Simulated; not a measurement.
## Reading a saddle point

A first-order saddle point of Si₃H₁₀, closed shell, PBE0-D4/def2-TZVP, with one imaginary mode of 1590i cm⁻¹:

```xyz
13
angstrom
Si -0.3825 -1.0324 0.3532
Si 0.3864 1.2656 1.3198
H -0.4628 -2.4663 0.7768
H -1.6140 -0.4757 1.0712
Si -0.3624 -0.3104 -1.8612
H 1.0599 -0.3815 0.7162
H 1.2938 -1.3170 0.1052
H 1.7048 1.9485 1.1666
H 0.0369 1.1682 2.7602
H -0.6608 2.0360 0.5988
H 0.8760 0.4968 -2.0325
H -1.5488 0.5303 -2.1744
H -0.3266 -1.4621 -2.8001
```

Computed with an electronic-structure code (basis: def2-TZVPP and def2-QZVPP); correlated methods freeze the cores. Extrapolation: Hartree–Fock as exp(−7.88 √X), correlation as X^−2.97.

**Question.** Which contacts change along the imaginary mode, and what lies on either side? (A judgement: the text doesn't fix the answer.)

**Answer.** By the calculation: The step is Si₃H₈ ([SiH3][SiH2][SiH3]) + H₂ → Si₂H₆ ([SiH3][SiH3]) + SiH₄, with the molecules in contact on both sides. Shortening one way: Si1–H7, Si2–H6; lengthening the same way: Si1–Si2, H6–H7.
| pair | one side (Å) | saddle (Å) | other side (Å) |
| --- | --- | --- | --- |
| Si1–H7 | 3.70 | 1.72 | 1.49 |
| Si2–H6 | 3.85 | 1.88 | 1.49 |
| Si1–Si2 | 2.34 | 2.61 | 4.08 |
| H6–H7 | 0.75 | 1.14 | 3.51 |

**Question.** Which side is lower, and how far does the saddle lie above each? (An estimate is asked for; the value comes from the calculation.)

**Answer.** Computed: The side with Si1–H7, Si2–H6 short is lower by 16.3 kJ/mol; the saddle lies 315.1 kJ/mol above it and 298.8 kJ/mol above the other (CCSD(T) at an estimated basis limit (MP2 extrapolated from triple and quadruple zeta, plus CCSD(T) − MP2 in triple zeta); electronic energies).

The T1 diagnostic stays at or below 0.015.

Labels in which every atom is bracketed show which atoms are joined, not bond orders.

For scale, one of the runs: CCSD(T)/def2-TZVPP, 266 basis functions, launched by `dft run in.yaml --threads 4 --pin off --events-out ev --progress --plain --max-ram 9574MiB`. Hardware: 4 CPU threads of an Arm Neoverse V1, shared host. Wall time 95 s; peak host memory 5.8 GiB.
